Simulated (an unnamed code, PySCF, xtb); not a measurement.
Dissociation curve of ClNa, triplet (an excited spin state: the ground state is a singlet).

- GFN1-xTB (xtb)
- UMP2/6-31G* = PySCF with unrestricted MP2 (frozen core)/6-31G*, spherical d
- UKS-B3LYP/6-31G* = unrestricted B3LYP/6-31G*, spherical d (PySCF)
- FCI = full CI/cc-pVDZ, frozen core (unnamed code)

Energies relative to the lowest point of each curve between 3.89 and 5.84 Å, where full CI is lowest, in eV; the last columns give the difference from FCI:

```
R / Å  GFN1-xTB  UMP2/6-31G*  UKS-B3LYP/6-31G*    FCI  GFN1-xTB − FCI  UMP2/6-31G* − FCI  UKS-B3LYP/6-31G* − FCI
-----  --------  -----------  ----------------  -----  --------------  -----------------  ----------------------
1.94      1.545        2.533             2.447  2.637          -1.092             -0.105                  -0.190
2.07      0.842        1.583             1.532  1.652          -0.810             -0.068                  -0.120
2.24      0.430        0.856             0.835  0.902          -0.472             -0.046                  -0.067
2.32      0.330        0.640             0.630  0.680          -0.350             -0.040                  -0.050
2.43      0.242        0.431             0.429  0.462          -0.220             -0.032                  -0.033
2.56      0.178        0.273             0.275  0.294          -0.116             -0.021                  -0.019
2.62      0.157        0.223             0.225  0.239          -0.082             -0.016                  -0.014
2.70      0.134        0.173             0.173  0.182          -0.047             -0.009                  -0.008
2.77      0.118        0.140             0.138  0.143          -0.025             -0.003                  -0.005
2.90      0.097        0.098             0.092  0.093           0.004              0.005                   0.000
3.05      0.083        0.070             0.059  0.057           0.026              0.013                   0.002
3.18      0.075        0.055             0.041  0.038           0.037              0.017                   0.003
3.37      0.065        0.041             0.024  0.022           0.044              0.019                   0.002
3.65      0.049        0.028             0.011  0.010           0.040              0.018                   0.002
3.89      0.034        0.020             0.005  0.004           0.029              0.015                   0.001
4.31      0.013        0.010             0.001  0.001           0.012              0.009                   0.000
4.71      0.003        0.004             0.000  0.000           0.003              0.004                   0.000
5.26      0.000        0.001             0.000  0.001          -0.001              0.000                  -0.001
5.84      0.003        0.000             0.001  0.003           0.000             -0.003                  -0.001
6.75      0.007        0.001             0.003  0.006           0.002             -0.004                  -0.003
7.76      0.010        0.003             0.004  0.008           0.002             -0.005                  -0.004
9.15      0.011        0.003             0.004  0.009           0.001             -0.006                  -0.005
```

GFN1-xTB is furthest from FCI at 1.94 (-1.092 eV, below); its mean absolute difference over the points is 0.155 eV.

UMP2/6-31G* is furthest from FCI at 1.94 (-0.105 eV, below); its mean absolute difference over the points is 0.021 eV.

UKS-B3LYP/6-31G* is furthest from FCI at 1.94 (-0.190 eV, below); its mean absolute difference over the points is 0.024 eV.
